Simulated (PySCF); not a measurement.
Compound: C₄H₆ (charge +1 and doublet state).
Geometry (PBE0-D3(BJ)/def2-SVP, Å), atoms numbered from 1 in this order:
```xyz
10
C4H6 angstrom
C      2.2843   -0.2595    0.3526
C      1.1395    0.1040    0.0059
C     -0.1428    0.5267   -0.3964
C     -1.3361   -0.3775   -0.1535
H      3.2813   -0.5684    0.6521
H     -0.2641    1.5617    0.0223
H     -0.0175    0.8237   -1.4746
H     -1.1836   -1.3693   -0.6029
H     -2.2297    0.0779   -0.5990
H     -1.5135   -0.5100    0.9243
```

The hyperfine couplings belong to this conformer and change with its torsions.

The species is `[CH+]=[C]CC` [radical] (charge +1).

Method used: UKS B3LYP, IGLO-III on C, pcH-1 on H, non-relativistic, mean-field spin-orbit, GIAO (PySCF). Geometry: PBE0-D3(BJ)/def2-SVP; no solvent, vibrations or thermal averaging. No stability test was run, so a lower SCF solution isn't excluded.

(1) Break the g tensor into its mass correction, gauge correction and orbital-Zeeman/spin–orbit terms.

(2) How much does each term add to the isotropic shift?

(3) What are the electron Larmor frequencies g μB B/h along the three axes at 3350 mT?

(4) In a frozen sample, at which fields do the three g values resonate at 9.5, 34, 94 and 263 GHz (hyperfine left aside), and which band first spreads them over more than twice a line width of 0.3 mT?

## Answers

(1) 
| Δg (ppt) | 1 | 2 | 3 |
| --- | --- | --- | --- |
| relativistic mass correction | -0.14 | -0.14 | -0.14 |
| gauge correction | 0.01 | 0.03 | 0.02 |
| orbital Zeeman/spin–orbit | -0.01 | 0.64 | 15.79 |
| total | -0.14 | 0.53 | 15.67 |

So g = 2.00218, 2.00285, 2.01799 and g_iso = 2.00768; the tensor is close to axial: the two nearest values differ by 4 % of g3 − g1. Axes: g3 points within 1° of the C1–C2 bond.

(2) The orbital-Zeeman/spin–orbit term 5.47, the mass correction -0.14 and the gauge correction 0.02 ppt, for a total of 5.36 ppt. The orbital-Zeeman/spin–orbit term is the largest in size. The mass correction is the same along every axis, so the anisotropy comes from the other two: their spans along these axes are 0.02 (gauge) and 15.79 ppt (orbital Zeeman/spin–orbit).

(3) 93.8772, 93.9086, 94.6185 GHz for g1, g2 and g3, a range of 741.2 MHz.

(4) 
```tsv
band	GHz	B(g3) mT	B(g2) mT	B(g1) mT	spread mT
X	9.5	336.35	338.89	339.01	2.66
Q	34.0	1203.78	1212.88	1213.29	9.50
W	94.0	3328.10	3353.26	3354.38	26.28
J	263.0	9311.60	9381.99	9385.13	73.52
```

The spread grows in proportion to the frequency. X band is the first where it exceeds 0.6 mT.

The largest Mulliken spin populations are on C1 (+0.55), C2 (+0.26), H7 (+0.08) and H6 (+0.07).

The HOMO–LUMO gaps are 8.01 eV among the α and 2.41 eV among the β orbitals.

Hardware: one thread, Arm Neoverse V1, no GPU, shared host. Cost: 23 s of wall time.

The SMILES draws the unpaired electron on C2; the largest computed Mulliken spin population is on C1 (0.55 against 0.26).
